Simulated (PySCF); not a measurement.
Structure problem from calculated spectra and properties.

Formula: C2F2O2.

| Property | Result |
| --- | --- |
| 13C NMR | chemical shifts (computed TMS as zero) by class: 155.7 (2 C) ppm [GIAO PBE0/pcSseg-2] |
| UV, strongest line | among the 10 lowest singlet transitions: S4 at 8.11 eV (153 nm, f = 0.218) [TDDFT CAM-B3LYP/aug-cc-pVTZ] |
| Dipole | 0.00 D by symmetry (numerical residue 0.01 D) [CAM-B3LYP/aug-cc-pVTZ] |
| UV, first state | lowest singlet excitation: 4.48 eV (277 nm, f = 0.000) [TDDFT CAM-B3LYP/aug-cc-pVTZ] |
| Polarisability | 31.5 au [CAM-B3LYP/aug-cc-pVTZ] |
| Rotational structure | rotational constants A, B, C: 6.005, 3.573, 2.240 GHz [PBE0-D3(BJ)/def2-TZVP] |

Gas-phase values; electronic properties from PySCF, density fitting. Levels stand in brackets. The structure is a single PBE0-D3(BJ)/def2-TZVP conformer in the gas phase; no vibrational or solvent corrections. NMR classes are plain means over equivalent atoms (diastereotopic ones count apart unless rotation or inversion swaps them), as if these changed places fast.

Problem. Propose a structure and show how it fits.

Solution. Numbering: `[O:1]=[C:2]([F:3])[C:4](=[O:5])[F:6]`. Its formula, C2F2O2, gives 2 degrees of unsaturation: 0 rings and 2 π bonds in the structure found. 2 carbons fall into 1 class: acyl halide carbon [C2/C4] (155.7 ppm, 2 C). S1 is mainly HOMO→LUMO (weight 0.97); the largest Löwdin shares of the orbital it empties are 0.34 on each of 2 atoms of one kind (carbonyl oxygen) and 0.11 on each of 2 atoms of one kind (acyl halide carbon), of the orbital it fills 0.25 on each of 2 atoms of one kind (acyl halide carbon) and 0.20 on each of 2 atoms of one kind (carbonyl oxygen). The vanishing dipole is forced by symmetry. The optimised geometry has point group C2h and is an asymmetric top. Structure: oxalyl fluoride (`O=C(F)C(=O)F`). The assignments are read from this structure; whether some other isomer fits the data as well wasn't checked.

The values belong to the conformer `[O:1]=[C:2]([F:3])[C:4](=[O:5])[F:6]`: O1–C2–C4–O5 180°.

Wall time of the runs with 6 atoms in the input: PBE0/pcSseg-2 NMR shielding, 12 s; TDDFT CAM-B3LYP/aug-cc-pVTZ, 30 s; PBE0-D3(BJ)/def2-TZVP geometry optimisation, 58 s. They ran on one thread of Arm Neoverse V2. Each time covers all that its run computed. The hosts were shared, so the times are rough.
